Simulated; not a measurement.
`C/C=C(/F)CF`, charge 0, multiplicity 1.

Give a relaxed structure at PBE0-D4/def2-TZVP. (Best estimate.)

Computed: 
Z-matrix (Å, degrees):
```
C
C 1 1.490
H 1 1.086 2 112.9
H 1 1.094 2 110.2 3 121.3
H 1 1.094 2 110.2 3 -121.3
C 2 1.321 1 128.6 3 0.0
H 2 1.087 1 117.0 3 -180.0
C 6 1.492 2 133.9 1 0.0
F 6 1.354 2 119.0 1 -179.9
F 8 1.372 6 113.3 2 0.4
H 8 1.096 6 109.1 2 -120.7
H 8 1.096 6 109.1 2 121.4
```
Point group Cs.
This is one stationary point; other conformers may exist.

Wall-clock time of a run on this molecule (12 atoms): PBE0-D4/def2-TZVP relaxation, 43 s. It ran on 4 threads of Arm Neoverse V1. The host was shared with other jobs. The program was a development build.
